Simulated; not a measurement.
Input for the program: R-r2SCAN/def2-TZVPPD on CH2O (SMILES C=O) with ghost functions, monomers drawn apart or pushed together. Files ending in .json are basis or fitting sets from the Basis Set Exchange.

Input:
```yaml
crystal:
  periodic: [false, false, false]
  atoms:
    - {symbol: C, position_ang: [0.40875547, -0.12653756, 4.13280311]}
    - {symbol: O, position_ang: [0.25719458, 1.05411777, 3.96516379]}
    - {symbol: H, position_ang: [-0.43429773, -0.83924891, 4.08067617]}
    - {symbol: H, position_ang: [1.39851272, -0.56493686, 4.35551323]}
basis:
  gaussian:
    orbitals: def2-TZVPPD.json
    ghost_atoms:
      - {symbol: C, position_ang: [0.97991207, 0.48506851, -0.20187749]}
      - {symbol: Cl, position_ang: [1.16564603, -1.25024077, 0.23434280]}
      - {symbol: H, position_ang: [0.16697988, 0.56429505, -0.91666942]}
      - {symbol: H, position_ang: [0.75548025, 1.03590559, 0.70651581]}
      - {symbol: H, position_ang: [1.91430297, 0.82080869, -0.64034747]}
hamiltonian:
  xc: {name: r2SCAN}
scf: {lower_state_search: off}
```

Program output:

```
WARN dft: RAYON_NUM_THREADS=1 ignored (pool sized by the plan → 1); use --threads N
Functional definition: r2SCAN
these checks for a lower state are left out or cut short: stability, starts, cluster_reference, orbital_swaps, neighbouring_geometries, increment
integrals: 0.15 GiB planned
1111 factors; their error is unknown
mean field: 1.09 GiB planned
mean field evaluation 1: about -3112.0222 eV, gradient 4.3e1 eV
mean field evaluation 2: about -3102.9465 eV, gradient 8.1e1 eV
mean field evaluation 4: about -3115.3503 eV, gradient 2.6e0 eV
mean field evaluation 8: about -3115.3520 eV, gradient 5.5e-2 eV
mean field evaluation 16: about -3115.3520 eV, gradient 3.1e-6 eV
mean field -3115.35202750 eV, -114.4870753491 hartree, gradient 3.1e-6 eV, S^2 0.000000; 0 other end points of the search recorded, 0 dependent functions left out
reference -3115.35204048 eV, -114.4870758263 hartree; 8, 8 occupied and 242, 242 virtual orbitals, 1111 factors
Total energy: -3115.35204048 eV, -114.4870758263 hartree
Checks for a lower state left out: stability, starts, cluster_reference, orbital_swaps, neighbouring_geometries, increment
```

Self-consistency was reached.

Cost: very roughly 4 core-seconds.
